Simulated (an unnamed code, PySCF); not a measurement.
Smallest direct gap on the k points sampled of zinc-blende AlAs at several levels of theory

No measured gap is used here.

| level (code) | value (eV) | cell (Å³/atom) |
|---|---|---|
| LDA+SOC (unnamed code) | 1.75 | 22.68 |
| PBE (unnamed code) | 2.05 | 22.68 |
| PBE+SOC (unnamed code) | 1.96 | 22.68 |
| PBEsol+SOC (unnamed code) | … | 22.68 |
| revPBE (unnamed code) | 1.75 | 23.89 |
| RPBE (unnamed code) | 2.19 | 22.68 |
| PBE-D3(BJ) (unnamed code) | 2.04 | 22.72 |
| PBE-D4 (unnamed code) | 2.04 | 22.71 |
| HSE06 (unnamed code) | … | 22.68 |
| PBE0+SOC (unnamed code) | … | 22.68 |
| Hartree–Fock (unnamed code) | … | 22.68 |
| G0W0@PBE (PySCF) | 2.87 ± 0.08 | 22.68 |

### Question
Complete the blanks.

### Answer

- PBEsol+SOC (unnamed code), value (eV): 1.86
- HSE06 (unnamed code), value (eV): 2.95
- PBE0+SOC (unnamed code), value (eV): 3.46
- Hartree–Fock (unnamed code), value (eV): 9.07

At these levels the smallest gap is indirect and lower: LDA+SOC 1.25, PBE 1.45, PBE+SOC 1.35, PBEsol+SOC 1.23, revPBE 1.59, RPBE 1.52, PBE-D3(BJ) 1.45, PBE-D4 1.45, HSE06 2.08, PBE0+SOC 2.62, Hartree–Fock 7.36, G0W0@PBE 2.12 eV. Computed values are for a static lattice. Spin–orbit coupling is included only where a level's name says +SOC; with heavier elements it mostly lowers gaps and can invert bands.  A ± on a computed value is a rough bar: the spread of its extrapolation, a floor set from checks against published values, or a statistical error. Values are at the measured cell; revPBE at the level's own relaxed cell; PBE-D3(BJ) at the level's own equilibrium cell; PBE-D4 at the level's own equilibrium cell. Cutoffs and k meshes differ between the levels. The unnamed code's density-functional and Hartree–Fock values are scalar-relativistic unless marked +SOC, with PAW data made under PBE.
